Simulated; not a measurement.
Breaking the P1–H2 bond in PH (multiplicity 3 held). Energies count from the point at 1.429 Å.


Restricted levels (R-, RO-) in cc, def2 and unpolarised 6-31G sets keep to the state of the molecule at rest. Unrestricted levels (U-) break spin symmetry where that is lower. Active spaces are followed from rest. Curves can end on different states.

Correlated levels freeze the cores.

Run with Gaussian orbitals. Each number belongs to the level named beside it.

Energies in kcal/mol.

| R (Å) | RO-wB97X-V/cc-pV(T+d)Z | RO-MP2/cc-pV(T+d)Z | U-CCSD(T)/cc-pV(T+d)Z | CASSCF(6,5)/cc-pV(T+d)Z | FIC-MRCISD+Q on CASSCF(6,5)/cc-pV(T+d)Z |
|---|---|---|---|---|---|
| 1.143 | 30.7 | (withheld) | 30.4 | 30.3 | 30.9 |
| 1.286 | 5.8 | 5.2 | 5.7 | 5.6 | 6.2 |
| 1.429 | 0.0 | 0.0 | 0.0 | 0.0 | 0.0 |
| 1.571 | 4.2 | 4.7 | 3.9 | 3.2 | 3.8 |
| 1.714 | 13.3 | (withheld) | 12.2 | 10.6 | 12.1 |
| 1.929 | 30.6 | 31.6 | 27.4 | 24.0 | 27.1 |
| 2.143 | 48.6 | 49.4 | 42.1 | 36.5 | 41.1 |
| 2.500 | 76.0 | 75.1 | 59.8 | 50.6 | 57.8 |
| 2.857 | 98.3 | 94.3 | 67.3 | 56.9 | 65.8 |
| 3.286 | 119.0 | (withheld) | 69.6 | 59.3 | 69.0 |
| 3.857 | 138.5 | 115.8 | 70.3 | 60.0 | 70.1 |
| 4.571 | 154.1 | 110.3 | 70.4 | 60.1 | 70.3 |
| 5.714 | 167.1 | 85.2 | 70.5 | 60.2 | 70.4 |

Task: Fill in the missing entries.

Result: 
- 3.286, RO-MP2/cc-pV(T+d)Z: 108.8
- 1.143, RO-MP2/cc-pV(T+d)Z: 29.5
- 1.714, RO-MP2/cc-pV(T+d)Z: 14.1

Doubts at one or more of the structures used: a restricted determinant that unrestricted orbitals would lower (RO-wB97X-V/cc-pV(T+d)Z, RO-MP2/cc-pV(T+d)Z); a spin-contaminated determinant (U-CCSD(T)/cc-pV(T+d)Z); T1 above 0.05 (U-CCSD(T)/cc-pV(T+d)Z); the program's own flag: large difference (U-CCSD(T)/cc-pV(T+d)Z).
